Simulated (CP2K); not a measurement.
# CH5BS+ (SMILES B[S+]C): PM3

What is the energy difference between two shapes of CH5BS+ at PM3? 

The results are computed with CP2K 2026.2.

1 further run of the same task is left out (it didn't finish).

**1. The molecule**

CH5BS+ has 8 atoms, charge +1, and is taken as a doublet. SMILES: `B[S+]C`. The coordinates come from a GFN2-xTB relaxation.

Bond lengths: B1–S2 1.781 Å, S2–C3 1.799 Å, B1–H4 1.168 Å, B1–H5 1.166 Å, C3–H6 1.088 Å, C3–H7 1.088 Å, C3–H8 1.092 Å. Angles: B1–S2–C3 104.9°, S2–B1–H4 118.7°, S2–B1–H5 121.0°, S2–C3–H6 111.1°, S2–C3–H7 107.9°, S2–C3–H8 109.7°, H4–B1–H5 120.3°, H6–C3–H7 111.4°, H6–C3–H8 108.4°, H7–C3–H8 108.5°.

**2. The energy at PM3**

Contents of calc.inp:

```
&GLOBAL
    PROJECT_NAME calc
    RUN_TYPE ENERGY
    PRINT_LEVEL MEDIUM
&END GLOBAL

&FORCE_EVAL
    METHOD QS
    &DFT
        CHARGE 1
        MULTIPLICITY 2
        UKS T
        &QS
            METHOD PM3
            EPS_DEFAULT 1.0E-10
            &SE
                &COULOMB
                    CUTOFF [angstrom] 50
                    RC_RANGE [angstrom] 0
                &END COULOMB
                &EXCHANGE
                    CUTOFF [angstrom] 50
                    RC_RANGE [angstrom] 0
                &END EXCHANGE
            &END SE
        &END QS
        &POISSON
            PERIODIC NONE
            POISSON_SOLVER ANALYTIC
        &END POISSON
        &SCF
            SCF_GUESS ATOMIC
            EPS_SCF 1.0E-06
            MAX_SCF 80
            ADDED_MOS 8
            &DIAGONALIZATION
                ALGORITHM STANDARD
            &END DIAGONALIZATION
            &MIXING
                METHOD DIRECT_P_MIXING
                ALPHA 0.4
            &END MIXING
        &END SCF
        &PRINT
            &MOMENTS
                PERIODIC F
                REFERENCE COM
                MAX_MOMENT 1
            &END MOMENTS
            &MO ON
                ENERGIES T
                OCCUPATION_NUMBERS T
                NDIGITS 6
                &EACH
                    QS_SCF 0
                &END EACH
                ADD_LAST NUMERIC
            &END MO
            &HIRSHFELD OFF
            &END HIRSHFELD
        &END PRINT
    &END DFT
    &SUBSYS
        &CELL
            ABC 19.6 19.1 19.1
            PERIODIC NONE
        &END CELL
        &COORD
            B      8.828060    10.243770     8.794750
            S     10.274870     9.207990     8.726340
            C     10.608930     8.765610    10.437690
            H      7.982460    10.077780     8.006540
            H      8.744230    11.107470     9.574260
            H     10.495440     9.626660    11.093460
            H     11.617540     8.359380    10.486680
            H      9.908950     7.992530    10.760520
        &END COORD
    &END SUBSYS
&END FORCE_EVAL
```

Started as:

```bash
OMP_NUM_THREADS=1 cp2k.psmp calc.inp > calc.out
```

The log of the run:

```text
CP2K| version string:                                       CP2K version 2026.2
[...]
 GLOBAL| Method name                                                        CP2K
[...]
 GLOBAL| Run type                                                         ENERGY
[...]
                             - Atoms:                                          8
[...]
                             - Spherical basis functions:                     17
[...]
 Number of electrons:                                                          9
[...]
     1 P_Mix/Diag. 0.40E+00    0.0     0.39651576       -11.7265518688 -1.17E+01
[...]
    24 DIIS/Diag.  0.24E-06    0.0     0.00000052       -15.8193672901 -4.69E-12
  *** SCF run converged in    24 steps ***
  Core-core repulsion energy [eV]:                            768.18585965899661
  Core Hamiltonian energy [eV]:                              -613.31235986605270
  Two-electron integral energy [eV]:                        -1170.68075098354871
  Electronic energy [eV]:                                   -1198.65273535782694
  Total energy [eV]:                                         -430.46687569883039
  Atomic reference energy [eV]:                               439.63125235912133
  Heat of formation [kcal/mol]:                               211.33556306825463
[...]
 SE_DIPOLE| Moment [Debye]          1.28660807      -0.49496758      -0.91605443
 SE_DIPOLE| Derivative [a.u.]       0.00000000       0.00000000       0.00000000
 ENERGY| Total FORCE_EVAL ( QS ) energy [hartree]            -15.819367290102520
[...]
```

It took 0.28 s on 1 thread of Arm Neoverse V1, shared host.

**3. The distorted shape**

Contents of run.inp:

```
&GLOBAL
    PROJECT_NAME run
    RUN_TYPE ENERGY
    PRINT_LEVEL MEDIUM
&END GLOBAL
&FORCE_EVAL
    METHOD Quickstep
    &DFT
        CHARGE 1
        MULTIPLICITY 2
        UNRESTRICTED_KOHN_SHAM T
        &QS
            METHOD PM3
            EPS_DEFAULT 1.0E-10
            &SE
                &COULOMB
                    CUTOFF [angstrom] 50
                    RC_RANGE [angstrom] 0
                &END COULOMB
                &EXCHANGE
                    CUTOFF [angstrom] 50
                    RC_RANGE [angstrom] 0
                &END EXCHANGE
            &END SE
        &END QS
        &POISSON
            PERIODIC NONE
            POISSON_SOLVER ANALYTIC
        &END POISSON
        &SCF
            SCF_GUESS ATOMIC
            EPS_SCF 1.0E-06
            MAX_SCF 80
            ADDED_MOS 8
            &DIAGONALIZATION
                ALGORITHM STANDARD
            &END DIAGONALIZATION
            &MIXING
                METHOD DIRECT_P_MIXING
                ALPHA 0.4
            &END MIXING
        &END SCF
        &PRINT
            &MOMENTS
                PERIODIC F
                REFERENCE COM
                MAX_MOMENT 1
            &END MOMENTS
            &MO ON
                ENERGIES T
                OCCUPATION_NUMBERS T
                NDIGITS 6
                &EACH
                    QS_SCF 0
                &END EACH
                ADD_LAST NUMERIC
            &END MO
            &HIRSHFELD OFF
            &END HIRSHFELD
        &END PRINT
    &END DFT
    &SUBSYS
        &CELL
            ABC [angstrom] 19.8 19.2 19.1
            PERIODIC NONE
        &END CELL
        &COORD
            B      8.885176    10.333380     8.799261
            S     10.350470     9.096822     8.558860
            C     10.606432     8.799027    10.337474
            H      7.994525    10.070269     7.978608
            H      8.770847    11.219614     9.589550
            H     10.643702     9.657924    11.121392
            H     11.805476     8.400196    10.243768
            H     10.074350     7.980386    10.837526
        &END COORD
    &END SUBSYS
&END FORCE_EVAL
```

Started as:

```bash
OMP_NUM_THREADS=1 cp2k.psmp -i run.inp -o run.out
```

The log of the run:

```text
CP2K| version string:                                       CP2K version 2026.2
[...]
 GLOBAL| Method name                                                        CP2K
[...]
 GLOBAL| Run type                                                         ENERGY
[...]
                             - Atoms:                                          8
[...]
                             - Spherical basis functions:                     17
[...]
 Number of electrons:                                                          9
[...]
     1 P_Mix/Diag. 0.40E+00    0.0     0.42509592       -11.8686376405 -1.19E+01
[...]
    23 DIIS/Diag.  0.21E-06    0.0     0.00000057       -15.7941933864 -7.51E-12
  *** SCF run converged in    23 steps ***
  Core-core repulsion energy [eV]:                            745.89485817837624
  Core Hamiltonian energy [eV]:                              -611.74392947798310
  Two-electron integral energy [eV]:                        -1127.86557528634353
  Electronic energy [eV]:                                   -1175.67671712115475
  Total energy [eV]:                                         -429.78185894277851
  Atomic reference energy [eV]:                               439.63125235912133
  Heat of formation [kcal/mol]:                               227.13242598842368
[...]
 SE_DIPOLE| Moment [Debye]          1.06810800      -1.00379635      -0.97672850
 SE_DIPOLE| Derivative [a.u.]       0.00000000       0.00000000       0.00000000
 ENERGY| Total FORCE_EVAL ( QS ) energy [hartree]            -15.794193386428127
[...]
```

Run time: 0.28 s. Hardware: 1 thread of Arm Neoverse V1, shared host.

**4. Outcome**

Level: PM3.

```
                                           quantity           value
                          first shape: total energy    -15.81937 Eh
    first shape: HOMO energy (highest over α and β)       -16.37 eV
     first shape: LUMO energy (lowest over α and β)        -8.64 eV
                     first shape: heat of formation  211.3 kcal/mol
                      distorted shape: total energy    -15.79419 Eh
distorted shape: HOMO energy (highest over α and β)       -16.18 eV
 distorted shape: LUMO energy (lowest over α and β)        -8.45 eV
                 distorted shape: heat of formation  227.1 kcal/mol
             energy change with the atoms displaced        0.685 eV
```

In words: With the atoms displaced the energy rises by 0.69 eV (15.8 kcal/mol). The first shape isn't relaxed at this level, so the change isn't measured from a minimum.
